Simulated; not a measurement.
Input file:

```yaml
crystal:
  periodic: [false, false, false]
  atoms:
    - {symbol: C, position_ang: [0.000000, 0.000000, 0.152400]}
    - {symbol: P, position_ang: [0.000000, 0.000000, -1.378200]}
    - {symbol: H, position_ang: [0.000000, 0.000000, 1.225800]}
basis:
  gaussian: {orbitals: STO-3G}
correlation: {active_space: {window: {electrons: 2, orbitals: 2}, places: [1, 2]}}
accuracy: high
scf: {lower_state_search: full}
```

```sh
$ dft run in.yaml --threads 1 --pin off --events-out ev --progress --plain --max-ram 2393MiB
```

One thing in this input was set wrong on purpose, beside settings that are merely unusual. What is the gravest fault, and what does the program do?

Two definitions of the active space. How the run ends: refused.
```
Error: invalid value for `correlation.active_space`: name one of window, places and ras
```

The calculation behind this (3 atoms in its input) lasted 0.03 s of wall time on one thread of Arm Neoverse V1. The host was shared, and the program was a development build.
